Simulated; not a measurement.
**Nudged elastic band run: Al2H4**

The input (input.yaml):

```yaml
crystal:
  periodic: [false, false, false]
  atoms:
    - { symbol: Al, position_ang: [-0.669955, -1.108469, -0.122723] }
    - { symbol: Al, position_ang: [0.682958, 1.087964, 0.108687] }
    - { symbol: H, position_ang: [-2.249347, -1.109706, -0.442535] }
    - { symbol: H, position_ang: [0.018859, -2.555968, 0.041813] }
    - { symbol: H, position_ang: [1.397593, 1.785672, -1.15595] }
    - { symbol: H, position_ang: [0.861992, 1.836607, 1.524408] }
basis:
  gaussian: { orbitals: def2-SVP }
hamiltonian:
  xc: pbe
  dispersion: d4
neb:
  order_check: false
  images: 5
  f_tol: 0.05
  max_iterations: 60
  final_atoms:
    - { symbol: Al, position_ang: [-0.49421023, -0.89111901, -0.29680988] }
    - { symbol: Al, position_ang: [0.85632978, 1.18916047, -0.40311362] }
    - { symbol: H, position_ang: [-2.03135052, -0.71207183, -0.69077221] }
    - { symbol: H, position_ang: [0.35890336, -2.23647806, -0.18201601] }
    - { symbol: H, position_ang: [-0.0733895, 0.1972256, 1.00146751] }
    - { symbol: H, position_ang: [1.42581713, 2.38938283, 0.5249442] }
  initial_path:
    images:
      - { positions_ang: [[-0.669955, -1.108469, -0.122723], [0.682958, 1.087964, 0.108687], [-2.249347, -1.109706, -0.442535], [0.018859, -2.555968, 0.041813], [1.397593, 1.785672, -1.15595], [0.861992, 1.836607, 1.524408]] }
      - { positions_ang: [[-0.59120593, -1.00330057, -0.16902314], [0.69345414, 1.19108025, 0.0969315], [-2.11936416, -1.09027957, -0.11539489], [0.06429956, -2.30823353, -0.40719881], [1.37062692, 1.09096, -0.83686277], [0.62428947, 2.05587342, 1.38524811]] }
      - { positions_ang: [[-0.51245687, -0.89813215, -0.21532328], [0.70395028, 1.2941965, 0.08517601], [-1.98938133, -1.07085314, 0.21174522], [0.10974012, -2.06049905, -0.85621062], [1.34366085, 0.396248, -0.51777555], [0.38658694, 2.27513984, 1.24608821]] }
      - { positions_ang: [[-0.4337078, -0.79296372, -0.26162341], [0.71444642, 1.39731276, 0.07342051], [-1.85939849, -1.05142672, 0.53888533], [0.15518069, -1.81276458, -1.30522243], [1.31669477, -0.298464, -0.19868832], [0.14888441, 2.49440626, 1.10692832]] }
      - { positions_ang: [[-0.45387528, -0.82568215, -0.27335224], [0.76174087, 1.32792866, -0.0854242], [-1.91671583, -0.93830842, 0.12899948], [0.22308824, -1.9540024, -0.93082029], [0.85333335, -0.13323414, 0.20136362], [0.57452865, 2.45939845, 0.91293362]] }
      - { positions_ang: [[-0.47404276, -0.85840058, -0.28508106], [0.80903532, 1.25854456, -0.24426891], [-1.97403318, -0.82519013, -0.28088636], [0.2909958, -2.09524023, -0.55641815], [0.38997192, 0.03199573, 0.60141557], [1.00017289, 2.42439064, 0.71893891]] }
      - { positions_ang: [[-0.49421023, -0.89111901, -0.29680988], [0.85632978, 1.18916047, -0.40311362], [-2.03135052, -0.71207183, -0.69077221], [0.35890336, -2.23647806, -0.18201601], [-0.0733895, 0.1972256, 1.00146751], [1.42581713, 2.38938283, 0.5249442]] }
```

Command:

```bash
$ dft run input.yaml --threads 1 --pin off --max-ram 2048MiB --backend cpu --events-out ev --progress --plain --runs-dir out
```

Output, in part (warnings, iteration lines, the closing report on the highest movable image, with atoms numbered from 0):

```
NEB end point (image 0): max|allowed force component| = 1.984e-3 eV/Å (the criterion of neb.relax_end_points is 1.000e-2)
NEB end point (image 6): max|allowed force component| = 1.517e-2 eV/Å (the criterion of neb.relax_end_points is 1.000e-2)
NEB iter   1: max|band force component| = 1.102e1 eV/Å  barrier→ = 3.2477 eV  barrier← = 3.1183 eV  Δτ_max = 0.2000 Å  (225 SCF iters)
NEB iter   2: max|band force component| = 4.507e0 eV/Å  barrier→ = 1.6922 eV  barrier← = 1.5627 eV  Δτ_max = 0.1934 Å  (146 SCF iters)
NEB iter   3: max|band force component| = 2.090e0 eV/Å  barrier→ = 1.2181 eV  barrier← = 1.0886 eV  Δτ_max = 0.2000 Å  (128 SCF iters)
NEB iter   4: max|band force component| = 1.610e0 eV/Å  barrier→ = 0.8406 eV  barrier← = 0.7112 eV  Δτ_max = 0.1987 Å  (131 SCF iters)
NEB iter   5: max|band force component| = 1.545e0 eV/Å  barrier→ = 0.7268 eV  barrier← = 0.5973 eV  Δτ_max = 0.1991 Å  (123 SCF iters)
NEB iter   6: max|band force component| = 8.945e-1 eV/Å  barrier→ = 0.5958 eV  barrier← = 0.4664 eV  Δτ_max = 0.1992 Å  (125 SCF iters)
NEB iter   7: max|band force component| = 9.500e-1 eV/Å  barrier→ = 0.5620 eV  barrier← = 0.4325 eV  Δτ_max = 0.1016 Å  (123 SCF iters)
NEB iter   8: max|band force component| = 7.257e-1 eV/Å  barrier→ = 0.4859 eV  barrier← = 0.3564 eV  Δτ_max = 0.1000 Å  (113 SCF iters)
NEB iter   9: max|band force component| = 3.591e-1 eV/Å  barrier→ = 0.4373 eV  barrier← = 0.3079 eV  CI = image 5  Δτ_max = 0.1980 Å  (114 SCF iters)
NEB iter  10: max|band force component| = 2.280e-1 eV/Å  barrier→ = 0.3552 eV  barrier← = 0.2257 eV  CI = image 5  Δτ_max = 0.1962 Å  (112 SCF iters)
NEB iter  11: max|band force component| = 2.710e-1 eV/Å  barrier→ = 0.3315 eV  barrier← = 0.2021 eV  CI = image 5  Δτ_max = 0.1000 Å  (114 SCF iters)
NEB iter  12: max|band force component| = 1.340e-1 eV/Å  barrier→ = 0.3322 eV  barrier← = 0.2027 eV  CI = image 5  Δτ_max = 0.0998 Å  (112 SCF iters)
NEB iter  13: max|band force component| = 1.535e-1 eV/Å  barrier→ = 0.3318 eV  barrier← = 0.2024 eV  CI = image 5  Δτ_max = 0.0498 Å  (113 SCF iters)
NEB iter  14: max|band force component| = 5.034e-2 eV/Å  barrier→ = 0.3306 eV  barrier← = 0.2012 eV  CI = image 5  Δτ_max = 0.0772 Å  (108 SCF iters)
NEB iter  15: max|band force component| = 2.693e-2 eV/Å  barrier→ = 0.3305 eV  barrier← = 0.2011 eV  CI = image 5  Δτ_max = 0.0000 Å  (218 SCF iters)
Total energy: -13245.17487754 eV, -486.7511988476 hartree
Atom 0 at    -0.559699    -0.842021    -0.653719 Å, force     0.007357     0.005876    -0.001275 eV/Å
Atom 1 at     0.585530     1.199469     0.056877 Å, force    -0.003387    -0.008214    -0.003314 eV/Å
Atom 2 at    -2.107053    -0.998381    -0.255642 Å, force    -0.002529     0.001603     0.002893 eV/Å
Atom 3 at     0.359000    -2.131760    -0.921080 Å, force    -0.000316    -0.000882     0.001559 eV/Å
Atom 4 at     0.439296     0.129406     1.353257 Å, force     0.000922     0.002898    -0.003385 eV/Å
Atom 5 at     1.325026     2.579386     0.374006 Å, force    -0.002047    -0.001281     0.003523 eV/Å
Dipole moment:     0.059892     0.225618    -0.154404 e Å
```

The forces met the threshold. The profile has 2 maxima (images 2, 5) with wells between them (image 3): this band takes more than one step, which may be the mechanism or a detour left from its start path. A vibrational analysis at the climbing image gives one clearly imaginary mode, 358i cm⁻¹: a first-order saddle point.

Final band (atoms are numbered from 1 in the order of the input):

```json
{"image": "0", "path coordinate (Å)": "0.00", "energy (kcal/mol)": "0.0", "Al1–H5 (Å)": "3.70"}
{"image": "1", "path coordinate (Å)": "1.11", "energy (kcal/mol)": "1.1", "Al1–H5 (Å)": "3.72"}
{"image": "2", "path coordinate (Å)": "2.21", "energy (kcal/mol)": "2.1", "Al1–H5 (Å)": "3.74"}
{"image": "3", "path coordinate (Å)": "3.32", "energy (kcal/mol)": "0.9", "Al1–H5 (Å)": "3.73"}
{"image": "4", "path coordinate (Å)": "4.43", "energy (kcal/mol)": "1.7", "Al1–H5 (Å)": "3.35"}
{"image": "5", "path coordinate (Å)": "5.53", "energy (kcal/mol)": "7.6", "Al1–H5 (Å)": "2.44"}
{"image": "6", "path coordinate (Å)": "6.32", "energy (kcal/mol)": "3.0", "Al1–H5 (Å)": "1.75"}
```

The run took 2.2 min on 1 thread of Arm Neoverse N1 (shared host), peak memory 0.1 GiB.
